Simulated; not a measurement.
The input, for the program:

```yaml
crystal:
  periodic: [false, false, false]
  atoms:
    - {symbol: P, position_ang: [0.000000, 0.055022, 1.897033]}
    - {symbol: Na, position_ang: [0.000000, -0.017874, -2.814494]}
    - {symbol: H, position_ang: [0.000000, 0.448724, 3.677300]}
    - {symbol: H, position_ang: [0.000000, -1.731871, 2.222165]}
basis:
  gaussian: {orbitals: 6-31G}
magnetization: {spin_polarized: false, initial_magnetization: 2}
correlation: {method: sc_nevpt2, electrons: valence, active_space: {window: {electrons: 14, orbitals: 8}}}
```

```sh
$ dft run in.yaml --threads 1 --pin off --events-out ev --progress --plain --max-ram 2393MiB
```

Output:

```
336 factors; integrals over basis functions are off by at most 3.0e-4 eV
mean field evaluation 1: about -13703.0487 eV, gradient 4.5e0 eV
mean field evaluation 2: about -13703.0485 eV, gradient 4.5e0 eV
mean field evaluation 4: about -13703.3190 eV, gradient 2.7e-1 eV
mean field evaluation 8: about -13703.3197 eV, gradient 1.5e-5 eV
mean field -13703.31972969 eV, -503.5877116225 hartree, gradient 1.1e-6 eV, S^2 2.000000; 0 other end points of the search recorded, 0 dependent functions left out
reference -13703.31972969 eV, -503.5877116225 hartree; 15, 13 occupied and 15, 17 virtual orbitals, 336 factors
state -13703.31973068 eV, -503.5877116588 hartree
state -13703.31973068 eV, -503.5877116588 hartree; corrected -13704.63614765 eV, -503.6360890901 hartree
WARN: 6 active orbitals are nearly empty or full. The corrections depend on them more than the energy does, and are more stable in an active space without them
Total energy: -13704.63614765 eV, -503.6360890901 hartree
```

Ran on 1 thread of AMD EPYC 9B45, shared host: 0.21 s wall, 0.18 GiB peak host memory.
